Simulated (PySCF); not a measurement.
Molecule: SMILES C=COC(C)C, C₅H₁₀O.

Geometry:
| atom | x (Å) | y (Å) | z (Å) |
| --- | --- | --- | --- |
| C1 | 2.237 | -0.676 | 0.448 |
| C2 | 1.453 | 0.115 | 1.190 |
| O3 | 0.242 | 0.615 | 0.906 |
| C4 | -0.381 | 0.285 | -0.330 |
| C5 | -1.393 | 1.379 | -0.601 |
| C6 | -1.011 | -1.096 | -0.259 |
| H7 | 1.962 | -1.054 | -0.538 |
| H8 | 3.211 | -0.964 | 0.845 |
| H9 | 1.776 | 0.458 | 2.179 |
| H10 | 0.389 | 0.304 | -1.124 |
| H11 | -2.149 | 1.405 | 0.199 |
| H12 | -0.900 | 2.360 | -0.640 |
| H13 | -1.904 | 1.204 | -1.559 |
| H14 | -1.495 | -1.348 | -1.214 |
| H15 | -0.263 | -1.869 | -0.037 |
| H16 | -1.774 | -1.118 | 0.534 |

Geometry PBE0-D3(BJ)/def2-SVP throughout; GIAO in PySCF, gas phase, one conformer, non-relativistic; equivalent atoms averaged; functional PBE0.

For orientation, 6-31G gives these shifts δ (against TMS, H2O at the same level): C2 145.6, C1 84.3, C5/C6 21.7, O3 134.1, H9 6.89, H8 4.18, H7 4.18, H10 4.32, H11/H12/H13/H14/H15/H16 1.42 ppm.

A run gave: C2 157.7, C1 87.0, C5/C6 21.6, O3 167.7, H9 6.47, H8 4.04, H7 4.02, H10 3.91, H11/H12/H13/H14/H15/H16 1.20 ppm (shifts δ (against TMS, H2O at the same level)).

Which basis set was used in that run?
A. pcSseg-0
B. def2-TZVP
C. def2-SVP
D. 6-31G*
E. pcSseg-1

Results:

E. C1 tells them apart best: pcSseg-1 gives 87.0, pcSseg-0 gives 94.4, def2-TZVP gives 85.0, def2-SVP gives 82.2, 6-31G* gives 80.6 ppm.

Time and hardware: 6 timed runs behind this (inputs of 16 atoms) needed 6 to 38 s of wall time each (median 13 s), on one thread of Arm Neoverse V1 or Intel Xeon Platinum 8488C (where recorded). Of these: PBE0/pcSseg-0 NMR shielding, 6 s; PBE0/6-31G* NMR shielding, 12 s; PBE0/pcSseg-1 NMR shielding, 14 s; PBE0/def2-TZVP NMR shielding, 38 s. The times give a sense of scale, and aren't a controlled comparison. Some hosts were shared, so the times are rough.
